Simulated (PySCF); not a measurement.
For zinc-blende AlN (metastable phase), Hartree–Fock (GTH pseudopotentials, Gaussian basis; PySCF) gives:

| Quantity | Value |
|---|---|
| equilibrium lattice constant a | 4.339 Å |
| bulk modulus B0 | 230 GPa |
| cohesive energy | 3.93 eV/atom |

Problem. What does MP2 (GTH pseudopotentials, Gaussian basis; PySCF) give for the same quantities?

Solution. 
- lattice constant a: 4.364 Å (increases by 0.6 %)
- bulk modulus: 203 GPa (shrinks by 12 %)
- cohesive energy: 6.16 eV/atom (goes up by 2.23 eV/atom)

Changes are worked out from the printed values.

Unless a cell is named, each level is at its own relaxed cell (Hartree–Fock 10.21, MP2 10.39 Å³/atom).
